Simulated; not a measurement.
Species: C4H6, SMILES `C#CCC` (charge 0, multiplicity 1).

Give a relaxed geometry from B3LYP-D3(BJ)/def2-TZVP.

the end point of this relaxation (outside a Z-matrix the atoms follow the SMILES, hydrogens last).
Bond lengths (Å): C1–C2 1.200, C1–H5 1.062, C2–C3 1.457, C3–C4 1.534, C3–H6 1.094, C3–H7 1.094, C4–H8 1.090, C4–H9 1.090, C4–H10 1.091. Angles (°): C2–C1–H5 179.7, C1–C2–C3 178.7, C2–C3–C4 112.9, C2–C3–H6 109.0, C2–C3–H7 109.0, C4–C3–H6 109.8, C4–C3–H7 109.8, H6–C3–H7 106.2, C3–C4–H8 110.7, C3–C4–H9 110.7, C3–C4–H10 110.3, H8–C4–H9 108.0, H8–C4–H10 108.5, H9–C4–H10 108.5.
